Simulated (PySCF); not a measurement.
Predicted microwave data (PySCF, PBE0-D3(BJ)/def2-SVP geometry optimisation, gas phase) for one isomer of C4H6O2:

```
Rotational constants : A = 5308, B = 3406, C = 2129 MHz
Dipole components    : |μa| = 0.00 D, |μb| = 0.00 D, |μc| = 0.00 D
Inertial defect      : -6.23 u·Å²
κ                    : -0.20
```

**Question.** Which structure is it? (One computed conformer of each.)
A. `[CH3:1][C:2](=[O:3])[C:4]([CH3:5])=[O:6]` with C1–C2–C4–C5 180° (2,3-butanedione)
B. `[O:1]=[C:2]([OH:3])[CH:4]1[CH2:5][CH2:6]1` with O1–C2–O3–H 0°, O1–C2–C4–C5 -146°
C. `[CH2:1]=[CH:2][C:3](=[O:4])[O:5][CH3:6]` with C1–C2–C3–O4 -1°, C2–C3–O5–C6 180°
D. beta-butyrolactone, `C[C@H]1CC(=O)O1`
E. `[CH2:1]=[CH:2][CH2:3][C:4](=[O:5])[OH:6]` with C1–C2–C3–C4 -136°, C2–C3–C4–O5 -17°, C3–C4–O6–H 178° (3-butenoic acid)

**Answer.** A. It is CC(=O)C(C)=O, an asymmetric top, point group Ci. The candidates at the same level (rigid rotor, commonest isotopes):

```json
{"SMILES": "CC(=O)C(C)=O", "A (MHz)": "5308", "B (MHz)": "3406", "C (MHz)": "2129", "μa (D)": "0.00", "μb (D)": "0.00", "μc (D)": "0.00", "Δ (u·Å²)": "-6.23", "point group": "Ci", "rotor": "asymmetric top"}
{"SMILES": "O=C(O)C1CC1", "A (MHz)": "7542", "B (MHz)": "2791", "C (MHz)": "2421", "μa (D)": "1.59", "μb (D)": "1.20", "μc (D)": "0.00", "Δ (u·Å²)": "-39.32", "point group": "Cs", "rotor": "asymmetric top"}
{"SMILES": "C=CC(=O)OC", "A (MHz)": "10398", "B (MHz)": "2339", "C (MHz)": "1933", "μa (D)": "0.16", "μb (D)": "1.47", "μc (D)": "0.01", "Δ (u·Å²)": "-3.21", "point group": "near Cs", "rotor": "near-prolate asymmetric top"}
{"SMILES": "C=CCC(=O)O", "A (MHz)": "9097", "B (MHz)": "2059", "C (MHz)": "1767", "μa (D)": "0.31", "μb (D)": "1.54", "μc (D)": "0.23", "Δ (u·Å²)": "-15.05", "point group": "C1", "rotor": "near-prolate asymmetric top"}
{"SMILES": "C[C@H]1CC(=O)O1", "A (MHz)": "9439", "B (MHz)": "2714", "C (MHz)": "2389", "μa (D)": "3.69", "μb (D)": "2.14", "μc (D)": "0.50", "Δ (u·Å²)": "-28.25", "point group": "C1", "rotor": "near-prolate asymmetric top"}
```

`C=CCC(=O)O` has A 71 % too high; `C[C@H]1CC(=O)O1` has A 78 % too high; `O=C(O)C1CC1` has A 42 % too high; `C=CC(=O)OC` has A 96 % too high. No structure here is proved a minimum.

Timing: 5 timed runs behind this (PBE0-D3(BJ)/def2-SVP geometry optimisation; inputs of 12 atoms) took 34 to 60 s of wall time each (median 40 s), on one thread of Arm Neoverse V1 (where recorded). Some hosts were shared with other jobs, which can slow a run.
